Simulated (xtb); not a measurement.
# C3H5Cl+ (SMILES [CH2+][CH]CCl) at 3 levels

We compute a comparison of 3 runs (GFN-FF, GFN0-xTB, GFN1-xTB) of C3H5Cl+. 

The calculation is run with xtb 6.7.1.

1 further run of the same task is left out (set aside as unsound or not needed).

## Step 1: The structure to begin with

C3H5Cl+: 9 atoms, total charge +1, spin state doublet. SMILES: `[CH2+][CH]CCl`. Geometry: relaxed at GFN2-xTB. This is one conformer, not always the lowest.

Bond lengths: C1–C2 1.341 Å, C2–C3 1.504 Å, C3–Cl4 1.785 Å, C1–H5 1.083 Å, C1–H6 1.083 Å, C2–H7 1.085 Å, C3–H8 1.090 Å, C3–H9 1.089 Å. Some angles: C1–C2–C3 123.5°, C2–C3–Cl4 94.8°, C1–C2–H7 121.3°, C3–C2–H7 115.2°, C2–C1–H5 120.9°, C2–C1–H6 123.5°, C2–C3–H8 114.0°, C2–C3–H9 113.5°, Cl4–C3–H8 110.5°, Cl4–C3–H9 110.8°.

## Step 2: Energy and gradient at GFN-FF (run 1)

The input, coord:

```
$coord
     -0.273745726413      2.386346150177     -1.014272702870  c
      0.800733650788      0.116350437493     -0.681491932324  c
      0.064307380021     -1.680136600144      1.393956475830  c
     -2.235942847918     -3.317149650123     -0.451871310921  cl
      0.598759722588      3.797347955652     -2.213322826207  h
     -1.997648383603      2.967569214329     -0.077497668371  h
      2.284716679195     -0.551894514697     -1.927369469028  h
     -0.826188261686     -0.770649210884      3.013716326292  h
      1.584988889769     -2.947764884542      1.958134210337  h
$end
```

Run with:

```sh
$ xtb coord --grad --gfnff --chrg 1 -u 1 > xtb.out
```

Output:

```text
* xtb version 6.7.1
[...]
         ::                     SUMMARY                     ::
         :::::::::::::::::::::::::::::::::::::::::::::::::::::
         :: total energy               0.046221791389 Eh    ::
         :: gradient norm              0.056187802021 Eh/a0 ::
         ::.................................................::
         :: bond energy               -1.404004568285 Eh    ::
         :: angle energy               0.008766157222 Eh    ::
         :: torsion energy             0.002495032679 Eh    ::
         :: repulsion energy           0.065323329719 Eh    ::
         :: electrostat energy         1.377193489245 Eh    ::
         :: dispersion energy         -0.003395777763 Eh    ::
         :: HB energy                 -0.000000000504 Eh    ::
         :: XB energy                  0.000000000000 Eh    ::
         :: bonded atm energy         -0.000155870923 Eh    ::
         :: external energy            0.000000000000 Eh    ::
         :: add. restraining           0.000000000000 Eh    ::
         :: total charge               1.000000000000 e     ::
[...]
molecular dipole:
                 x           y           z       tot (Debye)
 q only:       -0.229      -0.247      -0.068       0.874
           -------------------------------------------------
          | TOTAL ENERGY                0.046221791389 Eh   |
          | GRADIENT NORM               0.056187802021 Eh/α |
           -------------------------------------------------
########################################################################
[WARNING] Runtime exception occurred
-1- gfnff_setup: Could not read topology file.
########################################################################
[...]
```

Standard error:

```text
normal termination of xtb
```

Wall time 0.075 s (1 thread of Intel Xeon Platinum 8488C (Sapphire Rapids), shared host).

## Step 3: Energy and forces at GFN0-xTB (run 2)

The input, xcontrol:

```
$chrg 1
$spin 1
$end
```

The input, geom.xyz:

```xyz
9
start
C     -0.144860     1.262800    -0.536730
C      0.423730     0.061570    -0.360630
C      0.034030    -0.889090     0.737650
Cl    -1.183210    -1.755360    -0.239120
H      0.316850     2.009470    -1.171240
H     -1.057110     1.570370    -0.041010
H      1.209020    -0.292050    -1.019920
H     -0.437200    -0.407810     1.594790
H      0.838740    -1.559890     1.036200
```

Run with:

```sh
$ xtb geom.xyz --grad --input xcontrol --gfn0 | tee xtb.out
```

Output:

```text
* xtb version 6.7.1
[...]
[WARNING] Please study the warnings concerning your input carefully
-1- prog_main_parseArguments: The use of '--gfn0' is discouraged, please use '--gfn 0' next time
########################################################################
[...]
          :  # basis functions                  32          :
[...]
          :  # electrons                        23          :
[...]
 Zeroth order Hamiltonian       ...        0 min,  0.000 sec (  6.192%)
[...]
         ::                     SUMMARY                     ::
         :::::::::::::::::::::::::::::::::::::::::::::::::::::
         :: total energy             -11.580008602979 Eh    ::
         :: gradient norm              0.026664891552 Eh/a0 ::
         :: HOMO-LUMO gap              4.072910762608 eV    ::
         ::.................................................::
         :: H0 energy                -13.115308900749 Eh    ::
         :: repulsion energy           0.161102034092 Eh    ::
         :: electrostat energy         1.375895556391 Eh    ::
         :: -> Gsolv                   0.000000000000 Eh    ::
         ::    -> Gsasa                0.000000000000 Eh    ::
         ::    -> Gshift               0.000000000000 Eh    ::
         :: dispersion energy         -0.001697292713 Eh    ::
         :: short-range corr.          0.000000000000 Eh    ::
         :: add. restraining           0.000000000000 Eh    ::
         :: total charge               1.000000000000 e     ::
         :::::::::::::::::::::::::::::::::::::::::::::::::::::
[...]
        12        1.0000           -0.4174757             -11.3601 (HOMO)
        13                         -0.2677990              -7.2872 (LUMO)
[...]
     #   Z          covCN         q      C6AA      α(0)
     1   6 C        2.835    -0.261    37.033     9.941
     2   6 C        3.159     0.039    28.270     8.668
     3   6 C        3.717    -0.052    24.180     7.107
     4  17 Cl       1.164     0.052    95.766    14.960
     5   1 H        0.925     0.294     0.726     1.332
     6   1 H        0.925     0.282     0.764     1.367
     7   1 H        0.925     0.217     1.015     1.575
     8   1 H        0.925     0.211     1.042     1.597
     9   1 H        0.925     0.217     1.018     1.578
[...]
          | TOTAL ENERGY              -11.580008602979 Eh   |
          | GRADIENT NORM               0.026664891552 Eh/α |
          | HOMO-LUMO GAP               4.072910762608 eV   |
           -------------------------------------------------
[...]
```

Standard error:

```text
normal termination of xtb
```

It took 0.14 s on 1 thread of Intel Xeon Platinum 8488C (Sapphire Rapids), shared host.

## Step 4: Energy and forces at GFN1-xTB (run 3)

coord is that of step 2.

Run with:

```sh
$ xtb --chrg 1 -u 1 --gfn 1 --json --grad -- coord | tee coord.out
```

Output:

```text
* xtb version 6.7.1
[...]
          :  # basis functions                  32          :
[...]
          :  # electrons                        23          :
[...]
          :  Hamiltonian                  GFN1-xTB          :
[...]
          :  net charge                          1          :
          :  unpaired electrons                  1          :
[...]
   *** convergence criteria satisfied after 11 iterations ***
[...]
         ::                     SUMMARY                     ::
         :::::::::::::::::::::::::::::::::::::::::::::::::::::
         :: total energy             -12.702834607850 Eh    ::
         :: gradient norm              0.022933635721 Eh/a0 ::
         :: HOMO-LUMO gap              4.200298522574 eV    ::
         ::.................................................::
         :: SCC energy               -12.849963510860 Eh    ::
         :: -> electrostatic           0.116401185508 Eh    ::
         :: repulsion energy           0.149891542674 Eh    ::
         :: dispersion energy         -0.002762639664 Eh    ::
         :: halogen bond corr.         0.000000000000 Eh    ::
         :: add. restraining           0.000000000000 Eh    ::
         :: total charge               1.000000000000 e     ::
         :::::::::::::::::::::::::::::::::::::::::::::::::::::
[...]
        12        1.0000           -0.6524232             -17.7533 (HOMO)
        13                         -0.4980650             -13.5530 (LUMO)
[...]
     #   Z sym  total        # sym  WBO       # sym  WBO       # sym  WBO
 ---------------------------------------------------------------------------
     1   6 c    3.847 --     2 c    1.701     6 h    0.963     5 h    0.949
                             4 cl   0.182
     2   6 c    3.910 --     1 c    1.701     3 c    0.986     7 h    0.953
                             4 cl   0.260
     3   6 c    3.921 --     2 c    0.986     8 h    0.975     9 h    0.970
                             4 cl   0.948
     4  17 cl   1.442 --     3 c    0.948     2 c    0.260     1 c    0.182
     5   1 h    0.987 --     1 c    0.949
     6   1 h    0.991 --     1 c    0.963
     7   1 h    0.992 --     2 c    0.953
     8   1 h    1.001 --     3 c    0.975
     9   1 h    0.999 --     3 c    0.970
 ---------------------------------------------------------------------------
[...]
          | TOTAL ENERGY              -12.702834607850 Eh   |
          | GRADIENT NORM               0.022933635721 Eh/α |
          | HOMO-LUMO GAP               4.200298522574 eV   |
           -------------------------------------------------
[...]
```

Standard error:

```text
normal termination of xtb
```

It took 0.097 s on 1 thread of Intel Xeon Platinum 8488C (Sapphire Rapids), shared host.

## Step 5: All runs side by side

```csv
run,level,energy (Eh),dispersion energy (kJ/mol),largest force (eV/Å),wall time
1,GFN-FF,0.046222,-8.92,2.208,0.075 s
2,GFN0-xTB,-11.580009,-4.46,0.955,0.14 s
3,GFN1-xTB,-12.702835,-7.25,0.774,0.097 s
```

## Step 6: What came out

| quantity | value |
| --- | --- |
| run 3: total energy | -12.70283 Eh |
| run 3: HOMO energy (partly filled) | -17.75 eV |
| run 3: LUMO energy | -13.55 eV |
| run 3: dispersion energy | -7.25 kJ/mol |
| run 3: largest force on an atom | 0.774 eV/Å |

What this shows: Force-field and semi-empirical energies have zeros of their own, so their totals don't compare. All runs together took 0.31 s, the longest 0.14 s.
